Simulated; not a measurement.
Input file:

```yaml
crystal:
  periodic: [false, false, false]
  atoms:
    - {symbol: F, position_ang: [-0.015433, -0.009008, -1.489060]}
    - {symbol: B, position_ang: [-0.016266, -0.025151, -0.219713]}
    - {symbol: Ge, position_ang: [0.031698, 0.034159, 1.708773]}
basis:
  gaussian: {orbitals: aug-cc-pVDZ}
magnetization: {spin_polarized: false, initial_magnetization: 2}
correlation: {active_space: {ras: {orbitals: [6, 2, 58], electrons: 14, max_holes: 2, max_particles: 2}, fixed_orbitals: true}}
```

```sh
$ dft run in.yaml --threads 1 --pin off --events-out ev --progress --plain --max-ram 2393MiB
```

Log:

```
850 factors; integrals over basis functions are off by at most 9.9e-4 eV
mean field evaluation 1: about -59848.8727 eV, gradient 2.2e1 eV
mean field evaluation 2: about -59848.9084 eV, gradient 2.2e1 eV
mean field evaluation 4: about -59850.1690 eV, gradient 2.2e0 eV
mean field evaluation 8: about -59850.2088 eV, gradient 2.1e-1 eV
mean field -59850.20981538 eV, -2199.4546427858 hartree, gradient 6.5e-6 eV, S^2 2.000000; 0 other end points of the search recorded, 0 dependent functions left out
reference -59850.20981538 eV, -2199.4546427858 hartree; 24, 22 occupied and 58, 60 virtual orbitals, 850 factors
state -59857.58159455 eV, -2199.7255506736 hartree
WARN: the results are in doubt because the space or a class takes a part of the degenerate orbitals at -44.3873 eV
Total energy: -59857.58159455 eV, -2199.7255506736 hartree
In doubt: the space or a class takes a part of the degenerate orbitals at -44.3873 eV
```

Natural occupations: 1.9992 1.9782 1.9769 1.9769 1.9674 1.9474 0.9878 0.9878 0.0264 0.0263 0.0227 0.0137 0.0102 0.0101 0.0061 0.0060 0.0060 0.0046 0.0043 0.0042 0.0040 0.0039 0.0039 0.0037.

Ran on 1 thread of Arm Neoverse V1, shared host: 27 s wall, 0.34 GiB peak host memory.
